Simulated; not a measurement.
Surface energy of relaxed, unreconstructed slabs of hcp Y (J/m²), each level at its own lattice constant:

```csv
face,atoms in the slab,LDA,PBE,PBEsol,r²SCAN
(0001),6,1.15,1.00,?,1.09
(10-10),8,1.12,0.97,1.07,1.03
(10-11),12,1.14,0.98,1.09,1.04
(11-20),16,1.17,1.02,1.12,1.08
```

Task: Estimate the withheld value from the ratio of PBEsol and PBE on the other faces.

Result: Ratios: (10-10) 1.103, (10-11) 1.112, (11-20) 1.098; mean 1.104. For the (0001) face: 1.00 × 1.104 = 1.10 J/m². The run gives 1.11 J/m².

Caveats: the run warned of electron density left in the vacuum (LDA, PBE, PBEsol, r²SCAN). The program's density-functional and Hartree–Fock values are scalar-relativistic unless marked +SOC, with PAW data made under PBE.

The program is a first-principles code.
